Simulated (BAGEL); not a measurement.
# C3H3N (E-propargylimine): HF/STO-3G (density fitting with cc-pvqz-jkfit)

Aim: the vertical electron affinity of C3H3N (E-propargylimine) at HF/STO-3G (density fitting with cc-pvqz-jkfit), from 2 runs. 

The calculation is run with BAGEL 1.2.2.

1 further run of the same task is left out (set aside as unsound or not needed).

**1. The system as given**

C3H3N has 7 atoms, charge 0, and is taken as a singlet. As SMILES, `[H]/N=C/C#C`. The shape is that of a PBE0-D4/def2-TZVP optimisation.

Bond lengths: N2–C3 1.269 Å, C3–C4 1.429 Å, C4–C5 1.201 Å, H1–N2 1.019 Å, C3–H6 1.096 Å, C5–H7 1.065 Å. Angles: N2–C3–C4 121.8°, C3–C4–C5 176.6°, N2–C3–H6 123.7°, C4–C3–H6 114.5°, H1–N2–C3 110.0°, C4–C5–H7 178.7°.

**2. The energy at HF/STO-3G (density fitting with cc-pvqz-jkfit)**

File calc.json:

```json
{ "bagel" : [

{
  "title" : "molecule",
  "basis" : "sto-3g",
  "df_basis" : "cc-pvqz-jkfit",
  "angstrom" : true,
  "geometry" : [
    { "atom" : "H", "xyz" : [    0.841710,   -2.014980,    1.203370 ] },
    { "atom" : "N", "xyz" : [    0.102900,   -1.529480,    0.695820 ] },
    { "atom" : "C", "xyz" : [    0.496610,   -0.371020,    0.360310 ] },
    { "atom" : "C", "xyz" : [   -0.343680,    0.528040,   -0.365300 ] },
    { "atom" : "C", "xyz" : [   -0.996310,    1.332180,   -0.974190 ] },
    { "atom" : "H", "xyz" : [    1.491240,    0.025700,    0.594490 ] },
    { "atom" : "H", "xyz" : [   -1.592480,    2.029580,   -1.514510 ] }
  ]
},
{ "title" : "hf" },
{ "title" : "print", "file" : "orbitals.molden", "orbitals" : true }

]}
```

Launch:

```bash
BAGEL_NUM_THREADS=1 BAGEL calc.json > calc.out
```

Output:

```text
* using 1 threads per process

  ===============================================================
  ===============================================================

  *** Geometry ***

  { "atom" : "H", "xyz" : [      1.590601,     -3.807760,      2.274040 ] },
  { "atom" : "N", "xyz" : [      0.194453,     -2.890298,      1.314909 ] },
  { "atom" : "C", "xyz" : [      0.938457,     -0.701126,      0.680887 ] },
  { "atom" : "C", "xyz" : [     -0.649461,      0.997851,     -0.690317 ] },
  { "atom" : "C", "xyz" : [     -1.882753,      2.517455,     -1.840952 ] },
  { "atom" : "H", "xyz" : [      2.818035,      0.048566,      1.123423 ] },
  { "atom" : "H", "xyz" : [     -3.009351,      3.835350,     -2.862009 ] },

  Number of auxiliary basis functions:      577

  Since a DF basis is specified, we compute 2- and 3-index integrals:
    o Being stored without compression. Storage requirement is 0.002 GB

  Number of basis functions:       23
  Number of electrons      :       28

    * METHOD: MOLECULE                             0.25

  *** RHF ***

  === Nuclear Repulsion ===
    90.4536800953

      * DIIS with orbital gradients will be used.

  === RHF iteration (sto-3g) ===
      0       -167.46760995          0.02135554           0.01
      1       -167.52798161          0.01231940           0.01
      2       -167.54773068          0.00201612           0.01
      3       -167.54878380          0.00119838           0.01
      4       -167.54902535          0.00031401           0.01
      5       -167.54906908          0.00008395           0.01
      6       -167.54907244          0.00003595           0.01
      7       -167.54907317          0.00001230           0.01
      8       -167.54907325          0.00000329           0.01
      9       -167.54907326          0.00000055           0.01
     10       -167.54907326          0.00000023           0.01
     11       -167.54907326          0.00000008           0.01
     12       -167.54907326          0.00000003           0.01
     13       -167.54907326          0.00000001           0.01
    * SCF iteration converged.

    * Permanent dipole moment:
           (   -0.612808,    -0.351189,    -0.098614) a.u.

    * METHOD: HF                                   0.25

    * METHOD: PRINT                                0.00

  ===============================================================
```

Wall time 0.66 s (1 thread of Arm Neoverse V2, shared host).

**3. The doublet anion, same level**

File input.json:

```json
{ "bagel" : [

{
  "title" : "molecule",
  "basis" : "sto-3g",
  "df_basis" : "cc-pvqz-jkfit",
  "angstrom" : true,
  "geometry" : [
    { "atom" : "H", "xyz" : [    0.841710,   -2.014980,    1.203370 ] },
    { "atom" : "N", "xyz" : [    0.102900,   -1.529480,    0.695820 ] },
    { "atom" : "C", "xyz" : [    0.496610,   -0.371020,    0.360310 ] },
    { "atom" : "C", "xyz" : [   -0.343680,    0.528040,   -0.365300 ] },
    { "atom" : "C", "xyz" : [   -0.996310,    1.332180,   -0.974190 ] },
    { "atom" : "H", "xyz" : [    1.491240,    0.025700,    0.594490 ] },
    { "atom" : "H", "xyz" : [   -1.592480,    2.029580,   -1.514510 ] }
  ]
},
{
  "title" : "uhf",
  "charge" : -1,
  "nopen" : 1
},
{
  "title" : "print",
  "file" : "orbitals.molden",
  "orbitals" : true
}

]}
```

Launch:

```bash
BAGEL_NUM_THREADS=1 BAGEL input.json > input.out
```

Output:

```text
* using 1 threads per process

  ===============================================================
  ===============================================================

  *** Geometry ***

  { "atom" : "H", "xyz" : [      1.590601,     -3.807760,      2.274040 ] },
  { "atom" : "N", "xyz" : [      0.194453,     -2.890298,      1.314909 ] },
  { "atom" : "C", "xyz" : [      0.938457,     -0.701126,      0.680887 ] },
  { "atom" : "C", "xyz" : [     -0.649461,      0.997851,     -0.690317 ] },
  { "atom" : "C", "xyz" : [     -1.882753,      2.517455,     -1.840952 ] },
  { "atom" : "H", "xyz" : [      2.818035,      0.048566,      1.123423 ] },
  { "atom" : "H", "xyz" : [     -3.009351,      3.835350,     -2.862009 ] },

  Number of auxiliary basis functions:      577

  Since a DF basis is specified, we compute 2- and 3-index integrals:
    o Being stored without compression. Storage requirement is 0.002 GB

  Number of basis functions:       23
  Number of electrons      :       28

    * METHOD: MOLECULE                             0.24

  *** Open-shell HF ***

  === Nuclear Repulsion ===
    90.4536800953

      * DIIS with orbital gradients will be used.

  === UHF iteration (sto-3g) ===
      0       -167.25504643          0.03900111           0.03
      1       -167.33764867          0.01152010           0.03
      2       -167.34759312          0.00402437           0.03
      3       -167.35014636          0.00247358           0.03
      4       -167.35227506          0.00123565           0.03
      5       -167.35297253          0.00033976           0.03
      6       -167.35313309          0.00018050           0.03
      7       -167.35320624          0.00010730           0.03
      8       -167.35333767          0.00006672           0.03
      9       -167.35343352          0.00006641           0.03
     10       -167.35341502          0.00006700           0.03
     11       -167.35339793          0.00006773           0.03
     12       -167.35376477          0.00005359           0.03
     13       -167.35382568          0.00003152           0.03
     14       -167.35382785          0.00001177           0.03
     15       -167.35382326          0.00000844           0.03
     16       -167.35383037          0.00001469           0.03
     17       -167.35383043          0.00000165           0.03
     18       -167.35383045          0.00000060           0.03
     19       -167.35383045          0.00000038           0.03
     20       -167.35383046          0.00000017           0.03
     21       -167.35383046          0.00000006           0.03
     22       -167.35383046          0.00000002           0.03
     23       -167.35383046          0.00000001           0.03
    * SCF iteration converged.

    * S^2 (UHF) is 0.8773

    * Permanent dipole moment:
           (   -0.216965,    -0.671813,     0.199191) a.u.

    * METHOD: UHF                                  0.80

    * METHOD: PRINT                                0.00

  ===============================================================
```

Run time: 1.2 s. Hardware: 1 thread of Arm Neoverse V2, shared host.

**4. Outcome**

At HF/STO-3G (density fitting with cc-pvqz-jkfit):

```
                                         quantity          value
                      singlet C3H3N: total energy  -167.54907 Eh
                     singlet C3H3N: dipole moment         1.81 D
                       singlet C3H3N: HOMO energy       -8.66 eV
                       singlet C3H3N: LUMO energy        6.42 eV
                     singlet C3H3N: HOMO–LUMO gap       15.08 eV
                      doublet anion: total energy  -167.35383 Eh
                              doublet anion: ⟨S²⟩          0.877
vertical electron affinity (to the doublet anion)      -5.313 eV
```

**Reading.** The anion lies 5.31 eV (513 kJ/mol) above the neutral: the electron isn't bound at this level, and such a value depends on the basis. Without diffuse functions anions come out too high. Hartree–Fock misses the correlation that binds many anions. In a minimal basis such a difference can be off by several eV, whatever the method. ⟨S²⟩ (doublet anion) is 0.88 where a pure doublet has 0.75: the reference is spin-contaminated.
